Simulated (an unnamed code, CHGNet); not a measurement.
# 1T (CdI2-type) HfTe2: lattice parameter c by level of theory

No measured value is used here.

```
level (code)         value (Å)
-------------------  ---------
CHGNet 0.3.0             8.952
LDA (unnamed code)             6.507
PBE (unnamed code)             7.206
PBEsol (unnamed code)          6.627
PBE-D3(BJ) (unnamed code)      6.568
rVV10 (unnamed code)           6.745
HSE06 (unnamed code)           7.157
```

Density-functional levels without +SOC have no spin–orbit coupling. CHGNet 0.3.0: the cell has another shape than the first-principles one, perhaps another minimum in the same group. CHGNet 0.3.0: the cell moved over 20 % in volume from its start. CHGNet 0.3.0, LDA, PBE, PBEsol, PBE-D3(BJ), rVV10, HSE06: the relaxation could not lower the start's symmetry, so the cell can be a saddle point above a distorted one. LDA: LDA has no dispersion term either, though it tends to give short spacings of layers, chains or molecules. PBE, PBEsol, HSE06: the cell comes from a level without a dispersion term, which matters for the spacing of layers, chains or molecules. Cutoffs and k meshes differ between the levels. The unnamed code's density-functional and Hartree–Fock values are scalar-relativistic unless marked +SOC, with PAW data made under PBE.

Machine-learned potentials (CHGNet 0.3.0) are trained on DFT data: a solid inside that data is no test of them.

The unnamed code is a quantum-chemistry and plane-wave program.
